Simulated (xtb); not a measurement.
F$_{2}$, charge -1, doublet, at the geometry of the source list (a state made from the parent by changing its charge; the spin is typed, not shown lowest). Base run: GFN2-xTB run with xtb.

Geometry (Å):
```xyz
2

F      0.7010     0.0000     0.0000
F     -0.7010     0.0000     0.0000
```
Charge -1, spin multiplicity 2.
All else is at xtb's defaults.
Base energy -9.47915 Eh.

Each row names what was changed in the base input (with any setting that the change needs).

```
change          ΔE vs base (kJ/mol)  G_solv (kcal/mol)  SCF cycles
--------------  -------------------  -----------------  ----------
base                           0.00                  -           6
etemp = 5000                  -0.53                  -           6
alpb = ch2cl2                -300.0             -71.69           6
alpb = benzene               -275.8             -65.93           6
acc = 30                       0.00                  -           6
gbsa = chcl3                 -296.4             -70.83           6
file = coord                   0.00                  -           6
etemp = 3000                  -0.01                  -           6
gbsa = thf                   -304.0             -72.65           6
```

ALPB and GBSA are two models with their own fitted parameters for each solvent, which aren't always the measured dielectric constant.
